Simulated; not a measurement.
## Relaxing GaNi

Computed with an electronic-structure code, DFT PBE, scalar-relativistic, plane waves, PAW. Cutoff 420 eV, Γ-centred k mesh, Gaussian smearing, no spin polarisation in the final step.

GaNi was placed on the FeSi (B20) structure type (P2_13, No. 198), with Ga in place of Fe, Ni in place of Si, at a guessed volume.

```xyz
8
Lattice="4.5084 0.0000 0.0000 0.0000 4.5084 0.0000 0.0000 0.0000 4.5084" Properties=species:S:1:pos:R:3 pbc="T T T"
Ga    0.6041    0.6041    0.6041
Ga    1.6501    3.9043    2.8583
Ga    2.8583    1.6501    3.9043
Ga    3.9043    2.8583    1.6501
Ni    3.8074    3.8074    3.8074
Ni    2.9553    0.7011    1.5531
Ni    1.5531    2.9553    0.7011
Ni    0.7011    1.5531    2.9553
```

Steps on the 4×4×4 mesh (8 atoms). 5 of 5 steps are shown, and the free energy counts from the last. Trial steps that were taken back and renewals of the plane-wave basis can be among the rows.

```csv
step,ΔF (meV/atom),V (Å³/atom),P (GPa),largest force component (eV/Å)
1,177.8,11.45,22.74,1.118
2,67.1,12.13,8.93,0.703
3,6.6,12.59,1.40,0.184
4,0.7,12.75,-0.01,0.015
5,0.0,12.75,0.01,0.015
```

A final relaxation ran on a 8×8×8 mesh. The relaxed crystal, P2_13 (No. 198):

```
Ga Ni
1.0
     4.67107    0.00000    0.00000
     0.00000    4.67107    0.00000
     0.00000    0.00000    4.67107
Ga Ni
4 4
Direct
  0.15716 0.15716 0.15716
  0.34284 0.84284 0.65716
  0.65716 0.34284 0.84284
  0.84284 0.65716 0.34284
  0.85777 0.85777 0.85777
  0.64223 0.14223 0.35777
  0.35777 0.64223 0.14223
  0.14223 0.35777 0.64223
```

| Property | Result |
| --- | --- |
| Volume per atom | 12.74 Å³ |
| Density | 8.37 g/cm³ |
| Energy over the elements | -0.40 eV/atom |
| Gap on the 8×8×8 mesh | 0 eV (a metal) |

The zero of energy is the elements' standard structures at the same level; no fitted shifts are applied.

The final run used a 8×8×8 mesh on its 8-atom cell and 0.10 eV smearing. For metals, differences of a few meV/atom aren't resolved.

Symmetry constrained the relaxation, so the result can be a saddle point.

Cost: 3 runs of about 4.1 core-minutes in all, on Arm Neoverse V1 (shared hosts).